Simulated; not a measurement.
One start relaxed at several levels (unnamed code in def2-TZVP; correlated levels with the program's default frozen cores; the program runs unrestricted): BH, multiplicity 3.

```xyz
2

B      0.3190     0.0922    -0.4808
H     -0.3190    -0.0922     0.4808
```
Charge 0, spin multiplicity 3.

CCSD(T) started from a stationary point reached with PBE0/def2-TZVP. Bonds are judged by distance (1.2 times the sum of covalent radii, 1.32 for bridging hydrogen, 1.5 where pieces are held stiffly; atoms across a flat four-ring of two O, N, S or halogen bridges, and doubly bridged s-block atoms, are not joined).

The multiplicity alone is fixed; the levels may sit in different spatial states.

```tsv
level	first stationary point	lowering from it (kcal/mol)	final structure	point group	B–H bonds (Å)	lowest mode (cm⁻¹)	rough cost (core-s, shared machine)
PBE	minimum	0.0	same bonds	C∞v	1.202	2569	5
r2SCAN	minimum	0.0	same bonds	C∞v	1.194	2633	8
B3LYP (VWN5)	minimum	0.0	same bonds	C∞v	1.193	2614	6
PBE0	minimum	0.0	same bonds	C∞v	1.194	2640	6
CCSD(T)	minimum	0.0	same bonds	C∞v	1.195	2625	20 (from a pre-relaxed start)
```

PBE: At this level the state lies 22.0 kcal/mol above the end found at multiplicity 1, a state with doubts of its own.
PBE, r2SCAN, B3LYP (VWN5), PBE0: At the end point <S²> = 2.00.
r2SCAN: At this level the state lies 17.0 kcal/mol above the end found at multiplicity 1, a state with doubts of its own.
B3LYP (VWN5): At this level the state lies 26.0 kcal/mol above the end found at multiplicity 1.
PBE0: At this level the state lies 21.2 kcal/mol above the end found at multiplicity 1, a state with doubts of its own.
CCSD(T): At this level the state lies 29.9 kcal/mol above the end found at multiplicity 1, a state with doubts of its own.
CCSD(T): At the end point <S²> of the reference = 2.00.
